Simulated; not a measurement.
# Molecular dynamics of H9NSi2

Input file:

```yaml
crystal:
  periodic: [false, false, false]
  atoms:
    - { symbol: Si, position_ang: [-1.0945, 0.4732, 0.3728] }
    - { symbol: "N", position_ang: [-0.1512, -1.3445, 0.9566] }
    - { symbol: H, position_ang: [-2.1288, -0.3805, -0.2072] }
    - { symbol: H, position_ang: [-1.1102, 0.7915, 1.801] }
    - { symbol: H, position_ang: [-1.5058, 1.8069, -0.1646] }
    - { symbol: H, position_ang: [0.6101, -0.8712, -0.0345] }
    - { symbol: Si, position_ang: [1.0589, 0.6264, -1.0683] }
    - { symbol: H, position_ang: [0.3755, -1.3796, 1.8192] }
    - { symbol: H, position_ang: [-0.5677, -2.2527, 0.7993] }
    - { symbol: H, position_ang: [2.0861, 1.3556, -0.3171] }
    - { symbol: H, position_ang: [1.8306, -0.3671, -1.8468] }
    - { symbol: H, position_ang: [0.5971, 1.542, -2.1105] }
magnetization:
  spin_polarized: true
basis:
  gaussian: { orbitals: STO-3G }
hamiltonian:
  xc: pbe0
md:
  timestep: 0.5
  n_steps: 150
  ensemble: nve
  temperature: 100.0
  initial_velocities: maxwell_boltzmann
  seed: 521677
```

Run as:

```bash
$ dft run input.yaml --threads 1 --pin off --max-ram 2048MiB --backend cpu --events-out ev --progress --plain --runs-dir out
```

It starts from a rough guess of a transition structure, not a stationary point.

Output, in part (one step line in 6, the closing report, with atoms numbered from 0):

```
md step     0: t =     0.00 fs  T =   100.0 K  F+E_penalty+E_count = -17177.32594286 eV  E_kin = 0.129260 eV  conserved = -17177.19668286 eV  (23 SCF iters)
md step     6: t =     3.00 fs  T =   822.2 K  F+E_penalty+E_count = -17178.27264215 eV  E_kin = 1.062716 eV  conserved = -17177.20992598 eV  (26 SCF iters)
md step    12: t =     6.00 fs  T =   719.4 K  F+E_penalty+E_count = -17178.13745988 eV  E_kin = 0.929869 eV  conserved = -17177.20759087 eV  (25 SCF iters)
md step    18: t =     9.00 fs  T =   656.5 K  F+E_penalty+E_count = -17178.04609774 eV  E_kin = 0.848649 eV  conserved = -17177.19744907 eV  (24 SCF iters)
md step    24: t =    12.00 fs  T =  1059.1 K  F+E_penalty+E_count = -17178.57186910 eV  E_kin = 1.369016 eV  conserved = -17177.20285339 eV  (26 SCF iters)
md step    30: t =    15.00 fs  T =  1060.1 K  F+E_penalty+E_count = -17178.55752459 eV  E_kin = 1.370233 eV  conserved = -17177.18729204 eV  (25 SCF iters)
md step    36: t =    18.00 fs  T =  1626.3 K  F+E_penalty+E_count = -17179.30433037 eV  E_kin = 2.102155 eV  conserved = -17177.20217518 eV  (26 SCF iters)
md step    42: t =    21.00 fs  T =  1502.5 K  F+E_penalty+E_count = -17179.14349921 eV  E_kin = 1.942088 eV  conserved = -17177.20141151 eV  (26 SCF iters)
md step    48: t =    24.00 fs  T =  1620.0 K  F+E_penalty+E_count = -17179.29385057 eV  E_kin = 2.094006 eV  conserved = -17177.19984488 eV  (23 SCF iters)
md step    54: t =    27.00 fs  T =  1562.9 K  F+E_penalty+E_count = -17179.22011574 eV  E_kin = 2.020194 eV  conserved = -17177.19992220 eV  (23 SCF iters)
md step    60: t =    30.00 fs  T =  1262.7 K  F+E_penalty+E_count = -17178.83505201 eV  E_kin = 1.632224 eV  conserved = -17177.20282758 eV  (26 SCF iters)
md step    66: t =    33.00 fs  T =  1206.2 K  F+E_penalty+E_count = -17178.76052201 eV  E_kin = 1.559161 eV  conserved = -17177.20136117 eV  (23 SCF iters)
md step    72: t =    36.00 fs  T =  1321.8 K  F+E_penalty+E_count = -17178.91060217 eV  E_kin = 1.708515 eV  conserved = -17177.20208761 eV  (25 SCF iters)
md step    78: t =    39.00 fs  T =  1373.6 K  F+E_penalty+E_count = -17178.98134702 eV  E_kin = 1.775492 eV  conserved = -17177.20585502 eV  (26 SCF iters)
md step    84: t =    42.00 fs  T =  1441.2 K  F+E_penalty+E_count = -17179.06451283 eV  E_kin = 1.862951 eV  conserved = -17177.20156202 eV  (26 SCF iters)
md step    90: t =    45.00 fs  T =  1967.1 K  F+E_penalty+E_count = -17179.75573543 eV  E_kin = 2.542685 eV  conserved = -17177.21305082 eV  (23 SCF iters)
md step    96: t =    48.00 fs  T =  2029.2 K  F+E_penalty+E_count = -17179.83676997 eV  E_kin = 2.622976 eV  conserved = -17177.21379443 eV  (25 SCF iters)
md step   102: t =    51.00 fs  T =  1431.1 K  F+E_penalty+E_count = -17179.04633880 eV  E_kin = 1.849902 eV  conserved = -17177.19643673 eV  (26 SCF iters)
md step   108: t =    54.00 fs  T =  1939.8 K  F+E_penalty+E_count = -17179.72645080 eV  E_kin = 2.507414 eV  conserved = -17177.21903703 eV  (24 SCF iters)
md step   114: t =    57.00 fs  T =  1973.0 K  F+E_penalty+E_count = -17179.76909160 eV  E_kin = 2.550254 eV  conserved = -17177.21883776 eV  (24 SCF iters)
md step   120: t =    60.00 fs  T =  1288.9 K  F+E_penalty+E_count = -17178.86281432 eV  E_kin = 1.666014 eV  conserved = -17177.19679985 eV  (27 SCF iters)
md step   126: t =    63.00 fs  T =  1607.8 K  F+E_penalty+E_count = -17179.29334000 eV  E_kin = 2.078203 eV  conserved = -17177.21513675 eV  (25 SCF iters)
md step   132: t =    66.00 fs  T =  1441.9 K  F+E_penalty+E_count = -17179.07661443 eV  E_kin = 1.863822 eV  conserved = -17177.21279207 eV  (25 SCF iters)
md step   138: t =    69.00 fs  T =  1178.2 K  F+E_penalty+E_count = -17178.71994945 eV  E_kin = 1.522950 eV  conserved = -17177.19699962 eV  (26 SCF iters)
md step   144: t =    72.00 fs  T =  1749.9 K  F+E_penalty+E_count = -17179.47243071 eV  E_kin = 2.261902 eV  conserved = -17177.21052845 eV  (26 SCF iters)
md step   150: t =    75.00 fs  T =  1431.4 K  F+E_penalty+E_count = -17179.04634977 eV  E_kin = 1.850172 eV  conserved = -17177.19617800 eV  (22 SCF iters)
Total energy: -17179.04636976 eV, -631.3183097129 hartree
Atom 0 at    -1.198062     1.056564     0.074738 Å, force     1.721944     0.692714    -1.512754 eV/Å
Atom 1 at     0.297321    -2.798631     1.358360 Å, force     1.603970    -8.796289    -2.466964 eV/Å
Atom 2 at    -2.250683     0.164667    -0.396359 Å, force     0.380268     0.227547    -0.119046 eV/Å
Atom 3 at    -1.242898     0.951389     1.521284 Å, force     0.312770     0.131391    -0.167534 eV/Å
Atom 4 at    -1.492932     2.446397    -0.350315 Å, force    -0.306592    -0.864453     0.572897 eV/Å
Atom 5 at     0.117324    -3.585630     2.048789 Å, force    -0.045805     1.484049    -0.412606 eV/Å
Atom 6 at     0.932777     0.850693    -1.046554 Å, force    -1.546542    -0.512834     0.755987 eV/Å
Atom 7 at     1.217670    -2.491589     1.474319 Å, force     4.214884     0.121702     0.381901 eV/Å
Atom 8 at    -0.128419    -2.011886     1.546631 Å, force    -5.776454     7.199370     2.501865 eV/Å
Atom 9 at     1.832085     1.941408    -0.671124 Å, force    -0.337049    -0.346344    -0.054305 eV/Å
Atom 10 at     1.636078    -0.427611    -0.834929 Å, force    -0.356574     0.660354    -0.014810 eV/Å
Atom 11 at     0.665609     0.961083    -2.483538 Å, force     0.135180     0.002791     0.535370 eV/Å
Dipole moment:     0.087709     0.085852     0.375751 e Å
```

The run went to its last step. The conserved energy stayed within 2.3 meV per atom of its start (net change 0.042 meV per atom), so there is no drift, though single steps change it by up to 23 meV in the whole system, a sign of fast motions only just resolved. The system heated up, since it started high on the potential surface and ran downhill. A run of 0.075 ps of so small a system gives no equilibrium averages. The orbitals stay closed-shell, which can raise the energy where a bond breaks towards radicals; this wasn't checked here. Limits of this set-up: minimal basis.

The step under study would form Si1–Si7, N2–H6 and break Si1–N2, H6–Si7. These pairs go: Si1–Si7 2.60 → 2.42 Å, N2–H6 1.34 → 1.06 Å, Si1–N2 2.13 → 4.33 Å, H6–Si7 1.87 → 5.47 Å. In the last frame they stand as after the step (other bonds may differ from the relaxed reactants and products). It ends as H3N + H6Si2. Pairs count as bonded within 1.25 times the sum of covalent radii (0.12 Å more for H–H).

Last frame:

```xyz
12
Properties=species:S:1:pos:R:3
Si -1.198 1.057 0.075
N 0.297 -2.799 1.358
H -2.251 0.165 -0.396
H -1.243 0.951 1.521
H -1.493 2.446 -0.350
H 0.117 -3.586 2.049
Si 0.933 0.851 -1.047
H 1.218 -2.492 1.474
H -0.128 -2.012 1.547
H 1.832 1.941 -0.671
H 1.636 -0.428 -0.835
H 0.666 0.961 -2.483
```

Run time: 6.7 min on 1 thread of Arm Neoverse V1, with other jobs on the host, peak memory 0.12 GiB.
